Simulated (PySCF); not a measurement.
The aim was a calculation of H₂O, triplet, at the geometry of the source list (a higher spin typed on purpose: for a closed-shell molecule this is an excited state) with LC-WPBE/6-31G, TDA (PySCF).

Input for PySCF:
```python
from pyscf import gto, scf, dft, tdscf

mol = gto.M(
    atom='''
O     0.014800    0.379500    0.020200
H    -0.777600   -0.160200    0.000900
H     0.762800   -0.219300   -0.021100
''',
    basis='6-31g',
    charge=0,
    spin=2,
    verbose=4,
)

mf = dft.UKS(mol)
mf.xc = 'lc_wpbe'
mf.kernel()
td = mf.TDA()
td.nstates = 5
td.max_cycle = 1
td.kernel()
td.analyze()
```

What the program printed (banner, timings and long lists left out):

```
wfnsym = None
conv_tol = 1e-05
eigh lindep = 1e-12
eigh level_shift = 0
eigh max_cycle = 1

TD-SCF states [0, 1, 2, 3, 4] not converged.
Excitation energies (eV)
[ 2.29827903  2.77818384  6.35939088 13.31664019 14.36146558]

** Excitation energies and oscillator strengths **
Excited State   1:      2.29828 eV    539.47 nm  f=0.0019
       4b ->    5b      1.00000
Excited State   2:      2.77818 eV    446.28 nm  f=0.2263
       6a ->    7a     -0.99865
Excited State   3:      6.35939 eV    194.96 nm  f=0.0000
       3b ->    5b      1.00000
Excited State   4:     13.31664 eV     93.10 nm  f=0.0578
       4b ->    6b      1.00000
Excited State   5:     14.36147 eV     86.33 nm  f=0.1056
       5a ->    7a      0.99865

** Transition electric dipole moments (AU) **
state          X           Y           Z        Dip. S.      Osc.
  1         0.0022     -0.0098      0.1828      0.0335      0.0019
  2        -1.8217      0.0698      0.0260      3.3241      0.2263
  3         0.0000     -0.0000      0.0001      0.0000      0.0000
  4        -0.0163     -0.4201     -0.0224      0.1772      0.0578
  5         0.5474     -0.0208     -0.0078      0.3001      0.1056

** Transition velocity dipole moments (imaginary part, AU) **
state          X           Y           Z        Dip. S.      Osc.
  1         0.0010     -0.0043      0.0794      0.0063      0.0500
  2        -0.1767      0.0068      0.0025      0.0313      0.2043
  3         0.0000     -0.0000      0.0000      0.0000      0.0000
  4        -0.0091     -0.2327     -0.0124      0.0544      0.0741
  5         0.2492     -0.0095     -0.0036      0.0622      0.0785

** Transition magnetic dipole moments (imaginary part, AU) **
state          X           Y           Z
  1        -0.9741      0.0372      0.0139
  2         0.0023     -0.0101      0.1879
  3         0.0376      0.9642      0.0513
  4        -0.0000      0.0000     -0.0000
  5         0.0029     -0.0129      0.2399
```

Problem. Why isn't this the intended calculation, and what should change?

Solution. td.max_cycle is too small. The run doesn't converge: `TD-SCF states [0, 1, 2, 3, 4] not converged.`. Mend: leave the default.
```diff
 td.nstates = 5
-td.max_cycle = 1
 td.kernel()
```
In the mended run the excitation energies converge to 2.24, 2.55, 6.30, 13.06 and 13.85 eV. The SCF energy of the triplet reference, -76.05463 Eh, is the same in both runs.
